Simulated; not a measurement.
A run for the program: R-CCSD(T)/aug-cc-pVDZ on C2H2 (SMILES C#C) with ghost functions.

Input:
```yaml
crystal:
  periodic: [false, false, false]
  atoms:
    - {symbol: C, position_ang: [-0.04712003, 0.55655918, -0.60178301]}
    - {symbol: C, position_ang: [0.31038455, -0.19620092, 0.26016653]}
    - {symbol: H, position_ang: [-0.35388448, 1.20804615, -1.38341801]}
    - {symbol: H, position_ang: [0.60596973, -0.83132838, 1.06888205]}
basis:
  gaussian:
    orbitals: aug-cc-pVDZ
    ghost_atoms:
      - {symbol: N, position_ang: [-0.54015713, 0.92343625, 3.28720665]}
      - {symbol: C, position_ang: [0.02108544, -0.15632943, 3.87409494]}
      - {symbol: O, position_ang: [0.57303284, -1.06533224, 3.28753178]}
      - {symbol: H, position_ang: [-0.52021660, 1.02043645, 2.28222239]}
      - {symbol: H, position_ang: [-0.97995643, 1.63729883, 3.84015510]}
      - {symbol: H, position_ang: [-0.06966684, -0.13887274, 4.97459684]}
magnetization: {spin_polarized: false}
correlation: {method: ccsd_t, electrons: outside_noble_gas}
scf: {lower_state_search: off}
```

Output:

```
WARN dft: RAYON_NUM_THREADS=1 ignored (pool sized by the plan → 1); use --threads N
Functional definition: HF
these checks for a lower state are left out or cut short: stability, starts, cluster_reference, orbital_swaps, neighbouring_geometries, increment
integrals: 0.43 GiB planned
1283 factors; integrals over basis functions are off by at most 1.2e-3 eV
mean field: 0.33 GiB planned
mean field evaluation 1: about -2089.0900 eV, gradient 2.3e1 eV
mean field evaluation 2: about -2089.0903 eV, gradient 2.3e1 eV
mean field evaluation 4: about -2090.6070 eV, gradient 1.6e0 eV
mean field evaluation 8: about -2090.6170 eV, gradient 5.0e-5 eV
mean field -2090.61703536 eV, -76.8287589785 hartree, gradient 1.4e-6 eV, S^2 0.000000; 0 other end points of the search recorded, 0 dependent functions left out
2 core orbitals not correlated
reference -2090.61703536 eV, -76.8287589785 hartree; 5, 5 occupied and 153, 153 virtual orbitals, 1283 factors
second order -7.16171900 eV of doubles, -0.00000000 eV of singles
coupled cluster: 1.54 GiB planned
cycle   1  -7.30668900 eV  change   -1.4e-1 eV  update   6.6e-2
cycle   2  -7.53951207 eV  change   -2.3e-1 eV  update   2.2e-2
cycle   3  -7.59503663 eV  change   -5.6e-2 eV  update   1.1e-2
cycle   4  -7.60073033 eV  change   -5.7e-3 eV  update   3.2e-3
cycle   5  -7.60197350 eV  change   -1.2e-3 eV  update   7.7e-4
cycle   6  -7.60208480 eV  change   -1.1e-4 eV  update   2.1e-4
cycle   7  -7.60213613 eV  change   -5.1e-5 eV  update   5.8e-5
cycle   8  -7.60216808 eV  change   -3.2e-5 eV  update   1.9e-5
cycle   9  -7.60216696 eV  change    1.1e-6 eV  update   5.3e-6
perturbative correction -0.33424927 eV, -0.0122834343 hartree
Total energy: -2098.55345159 eV, -77.1204168955 hartree
Checks for a lower state left out: stability, starts, cluster_reference, orbital_swaps, neighbouring_geometries, increment
```

The run converged.

Cost: roughly 10 core-seconds.
